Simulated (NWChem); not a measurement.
# Correlation energy of trifluoromethane (CHF3)

SMILES: FC(F)F
```xyz
5

F      0.0778    -0.6307     1.0784
C     -0.3318     0.0262     0.0000
F      0.0778    -0.6307    -1.0784
F      0.2246     1.2314     0.0000
H     -1.4316     0.1128     0.0000
```
Charge 0, spin multiplicity 1.

Program: NWChem. All single points use one geometry, from PBE0/def2-SVP, a minimum by its harmonic frequencies.

Basis set: 6-31G*. Each correlation energy counts from its own Hartree-Fock reference.

The correlated methods keep 4 core orbitals frozen. The Pople sets run with spherical d functions. Coupled-cluster values serve here as a point of comparison, not as the truth.

| method | correlation energy (mHa) |
|---|---|
| MP2 | -630.3 |
| SCS-MP2 | [?] |
| CR-CCSD[T] | -653.0 |
| CR-CCSD(T) | [?] |
| CCSD | -640.9 |
| CCSD+T(CCSD) | -656.4 |
| CCSD(T) | [?] |

Problem. Complete the blanks.

Solution. 
- SCS-MP2, correlation energy (mHa): -604.2
- CR-CCSD(T), correlation energy (mHa): -651.5
- CCSD(T), correlation energy (mHa): -654.3
